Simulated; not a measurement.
# One shape, several levels: CH6N+ (methanamine, conjugate acid)

Wanted: a comparison of 6 runs (BHLYP/STO-3G, UPBE/STO-3G, MP2/STO-3G, CCSD/STO-3G, CCSD(T)/STO-3G, UCCSD(T)/STO-3G) of CH6N+ (methanamine, conjugate acid). 

Program for the calculation: unnamed code.

1 further run of the same task is left out (it didn't finish).

## Step 1: The structure to begin with

CH6N+ has 8 atoms, charge +1, and is taken as a singlet. SMILES: `C[NH3+]`. The N2–C1 distance was set to 3.743 Å, away from the relaxed value. At this shape a bond of the SMILES string is far longer than usual.

Bond lengths: C1–H3 1.087 Å, C1–H4 1.088 Å, C1–H5 1.087 Å, N2–H6 1.023 Å, N2–H7 1.023 Å, N2–H8 1.023 Å. Angles: H3–C1–H4 110.4°, H3–C1–H5 110.4°, H4–C1–H5 110.4°, H6–N2–H7 107.4°, H6–N2–H8 107.4°, H7–N2–H8 107.4°.

## Step 2: A single-point energy at BHLYP/STO-3G (run 1)

molecule.yaml reads:

```yaml
crystal:
  periodic: [false, false, false]
  atoms:
    - {symbol: C, position_ang: [-0.890787, 1.159383, -2.625211]}
    - {symbol: "N", position_ang: [0.218700, -0.284600, 0.644500]}
    - {symbol: H, position_ang: [-0.706687, 0.425583, -3.406411]}
    - {symbol: H, position_ang: [-1.952487, 1.385783, -2.559611]}
    - {symbol: H, position_ang: [-0.320087, 2.065683, -2.813311]}
    - {symbol: H, position_ang: [0.065500, 0.371300, 1.413900]}
    - {symbol: H, position_ang: [1.214900, -0.515300, 0.632300]}
    - {symbol: H, position_ang: [-0.291800, -1.142300, 0.866700]}
basis:
  gaussian:
    orbitals: STO-3G
accuracy: high
hamiltonian:
  xc: {name: BHLYP}
total_charge: 1
```

Run with:

```console
$ dft run molecule.yaml --threads 1 --pin off --max-ram 2610MiB --events-out events.jsonl --progress --plain --runs-dir runs
```

What it wrote:

```text
Warning: RAYON_NUM_THREADS=1 ignored (pool sized by the plan → 1); use --threads N
Functional definition: BHLYP
  name "BHLYP"
  parameter a = 0.5
  exchange = (1 - a)*b88_x + a*exact_x
  correlation = lyp_c
248 factors; integrals over basis functions are off by at most 7.8e-9 eV
mean field evaluation 1: about -2575.4336 eV, gradient 2.7e1 eV
mean field evaluation 2: about -2539.2239 eV, gradient 7.3e1 eV
mean field evaluation 4: about -2577.2751 eV, gradient 1.2e1 eV
mean field evaluation 8: about -2578.2883 eV, gradient 1.3e0 eV
mean field evaluation 16: about -2578.2799 eV, gradient 1.9e-4 eV
mean field -2578.27987232 eV, -94.7500376869 hartree, gradient 3.6e-9 eV, S^2 0.000000; 0 other end points of the search recorded, 0 dependent functions left out
reference -2578.27989786 eV, -94.7500386255 hartree; 9, 9 occupied and 7, 7 virtual orbitals, 248 factors
Total energy: -2578.27989786 eV, -94.7500386255 hartree
```

Wall time 1.1 s (1 thread of Arm Neoverse V1, shared host); peak memory 0.095 GiB.

## Step 3: A single-point energy at UPBE/STO-3G (run 2)

input.yaml reads:

```yaml
crystal:
  periodic: [false, false, false]
  atoms:
    - {symbol: C, position_ang: [-0.890787, 1.159383, -2.625211]}
    - {symbol: N, position_ang: [0.218700, -0.284600, 0.644500]}
    - {symbol: H, position_ang: [-0.706687, 0.425583, -3.406411]}
    - {symbol: H, position_ang: [-1.952487, 1.385783, -2.559611]}
    - {symbol: H, position_ang: [-0.320087, 2.065683, -2.813311]}
    - {symbol: H, position_ang: [0.065500, 0.371300, 1.413900]}
    - {symbol: H, position_ang: [1.214900, -0.515300, 0.632300]}
    - {symbol: H, position_ang: [-0.291800, -1.142300, 0.866700]}
basis:
  gaussian:
    orbitals: STO-3G
accuracy: high
magnetization:
  spin_polarized: true
  initial_magnetization: 0
total_charge: 1
hamiltonian:
  xc: {name: PBE}
```

Run with:

```console
$ dft run input.yaml --threads 1 --pin off --max-ram 2610MiB --events-out events.jsonl --progress --plain --runs-dir runs
```

What it wrote:

```text
Warning: RAYON_NUM_THREADS=1 ignored (pool sized by the plan → 1); use --threads N
Functional definition: PBE
  name "PBE"
  parameter kappa = 0.804
  parameter beta = 0.06672455060314922
  exchange = pbe_x(kappa = kappa, mu = beta*pi^2/3)
  correlation = pbe_c(beta = beta)
248 factors; integrals over basis functions are off by at most 7.8e-9 eV
mean field evaluation 1: about -2572.0851 eV, gradient 2.3e1 eV
mean field evaluation 2: about -2528.1302 eV, gradient 6.4e1 eV
mean field evaluation 4: about -2545.3491 eV, gradient 3.7e1 eV
mean field evaluation 8: about -2543.8927 eV, gradient 3.8e1 eV
mean field evaluation 16: about -2577.2374 eV, gradient 6.6e-5 eV
mean field evaluation 32: about -2575.1861 eV, gradient 1.1e1 eV
mean field -2577.64171832 eV, -94.7265859598 hartree, gradient 2.5e-8 eV, S^2 0.521837; 4 other end points of the search recorded, 0 dependent functions left out
reference -2577.64172105 eV, -94.7265860604 hartree; 9, 9 occupied and 7, 7 virtual orbitals, 248 factors
Total energy: -2577.64172105 eV, -94.7265860604 hartree
```

It took 4.8 s on 1 thread of Arm Neoverse V1, shared host; peak memory 0.13 GiB.

Runs 3 to 5 aren't shown in full; the table further down has their settings and results.

## Step 4: The energy at UCCSD(T)/STO-3G (run 6)

job.yaml reads:

```yaml
crystal:
  periodic: [false, false, false]
  atoms:
    - {symbol: C, position_ang: [-0.890787, 1.159383, -2.625211]}
    - {symbol: N, position_ang: [0.218700, -0.284600, 0.644500]}
    - {symbol: H, position_ang: [-0.706687, 0.425583, -3.406411]}
    - {symbol: H, position_ang: [-1.952487, 1.385783, -2.559611]}
    - {symbol: H, position_ang: [-0.320087, 2.065683, -2.813311]}
    - {symbol: H, position_ang: [0.065500, 0.371300, 1.413900]}
    - {symbol: H, position_ang: [1.214900, -0.515300, 0.632300]}
    - {symbol: H, position_ang: [-0.291800, -1.142300, 0.866700]}
basis:
  gaussian:
    orbitals: STO-3G
magnetization:
  spin_polarized: true
  initial_magnetization: 0
correlation:
  method: ccsd_t
  frozen_orbitals: {C: 1, H: 0, "N": 1}
accuracy: high
scf:
  omitted_lower_state_checks: [cluster_reference, increment]
total_charge: 1
```

Run with:

```console
$ dft run job.yaml --threads 1 --pin off --max-ram 2610MiB --events-out events.jsonl --progress --plain --runs-dir runs
```

What it wrote:

```text
Warning: RAYON_NUM_THREADS=1 ignored (pool sized by the plan → 1); use --threads N
[... 13 lines left out ...]
2 core orbitals not correlated: weight in the atoms' cores, before any rotation towards them, 1.000 or more for the frozen orbitals, at most 0.000 for the correlated occupied ones
[... 34 lines left out ...]
Total energy: -2567.89519896 eV, -94.3684079798 hartree
Checks for a lower state left out: cluster_reference, increment
```

It took 0.26 s on 1 thread of Arm Neoverse V1, shared host.

## Step 5: Overview of the runs

| run | level | frozen core orbitals | energy (Eh) | wall time |
| --- | --- | --- | --- | --- |
| 1 | BHLYP/STO-3G | – | -94.750039 | 1.1 s |
| 2 | UPBE/STO-3G | – | -94.726586 | 4.8 s |
| 3 | MP2/STO-3G | 2 | -94.294510 | 0.08 s |
| 4 | CCSD/STO-3G | 2 | -94.328342 | 0.14 s |
| 5 | CCSD(T)/STO-3G | 2 | -94.328572 | 0.14 s |
| 6 | UCCSD(T)/STO-3G | 2 | -94.368408 | 0.26 s |

## Step 6: Outcome

| quantity | value |
| --- | --- |
| run 6: total energy | -94.36841 Eh |
| run 6: correlation energy (2 core orbitals frozen) | -117.2 mEh |
| run 6: (T) correction | -0.33 mEh |
| run 6: ⟨S²⟩ of the reference determinant | 1.015 |
| run 6: T1 diagnostic | 0.015 |

Totals of different functionals can't be ranked against each other. In runs 4, 5 the T1 diagnostic is large, so a single reference may not serve. In runs 1, 2, 3, 4, 5, 6 the basis is minimal, so the values are rough. Spin contamination of the reference: run 6 ⟨S²⟩ = 1.02, run 2 ⟨S²⟩ = 0.52. Where it is this large, the reference is a mixture of spin states, and values that rest on it are in doubt. All runs together took 6.5 s, the longest 4.8 s.
